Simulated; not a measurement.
Input for the program: U-CCSD(T)/cc-pVDZ on CF, 2S+1 = 2, a point of a bond scan (R = 1.531 Å).

Input:
```yaml
crystal:
  periodic: [false, false, false]
  atoms:
    - {symbol: C, position_ang: [-0.00000000, -0.00000000, -0.76527781]}
    - {symbol: F, position_ang: [0.00000000, 0.00000000, 0.76527781]}
basis:
  gaussian:
    orbitals: cc-pVDZ
magnetization: {spin_polarized: true, initial_magnetization: 1}
correlation: {method: ccsd_t, electrons: outside_noble_gas}
scf: {omitted_lower_state_checks: [cluster_reference]}
```

The log:

```
WARN dft: RAYON_NUM_THREADS=1 ignored (pool sized by the plan → 1); use --threads N
Functional definition: HF
these checks for a lower state are left out or cut short: cluster_reference
integrals: 0.00 GiB planned
262 factors; integrals over basis functions are off by at most 1.1e-3 eV
mean field: 0.05 GiB planned
mean field evaluation 1: about -3730.0452 eV, gradient 1.8e1 eV
mean field evaluation 2: about -3730.0474 eV, gradient 1.8e1 eV
mean field evaluation 4: about -3731.7391 eV, gradient 2.2e0 eV
mean field evaluation 8: about -3731.8137 eV, gradient 1.5e-1 eV
mean field evaluation 16: about -3726.9029 eV, gradient 3.1e-3 eV
mean field evaluation 32: about -3731.8106 eV, gradient 8.8e-1 eV
mean field evaluation 64: about -3731.7986 eV, gradient 1.2e0 eV
mean field -3731.81440425 eV, -137.1416498415 hartree, gradient 2.8e-6 eV, S^2 0.761023; 8 other end points of the search recorded, 0 dependent functions left out
2 core orbitals not correlated
reference -3731.81440425 eV, -137.1416498415 hartree; 6, 5 occupied and 20, 21 virtual orbitals, 262 factors
second order -7.52599322 eV of doubles, -0.00000000 eV of singles
coupled cluster: 0.06 GiB planned
cycle   1  -7.55924606 eV  change   -3.3e-2 eV  update   1.1e-1
cycle   2  -7.88942122 eV  change   -3.3e-1 eV  update   4.4e-2
cycle   3  -8.04879620 eV  change   -1.6e-1 eV  update   2.9e-2
cycle   4  -8.04596899 eV  change    2.8e-3 eV  update   7.9e-3
cycle   5  -8.04272101 eV  change    3.2e-3 eV  update   3.8e-3
cycle   6  -8.04445071 eV  change   -1.7e-3 eV  update   1.5e-3
cycle   7  -8.04406987 eV  change    3.8e-4 eV  update   5.7e-4
cycle   8  -8.04389157 eV  change    1.8e-4 eV  update   1.7e-4
cycle   9  -8.04391377 eV  change   -2.2e-5 eV  update   7.5e-5
cycle  10  -8.04388953 eV  change    2.4e-5 eV  update   3.2e-5
cycle  11  -8.04389194 eV  change   -2.4e-6 eV  update   1.5e-5
cycle  12  -8.04389666 eV  change   -4.7e-6 eV  update   5.8e-6
perturbative correction -0.25200621 eV, -0.0092610575 hartree
Total energy: -3740.11030712 eV, -137.4465186488 hartree
Checks for a lower state left out: cluster_reference
```

The run converged.

Cost: around 0.6 core-seconds (rough).
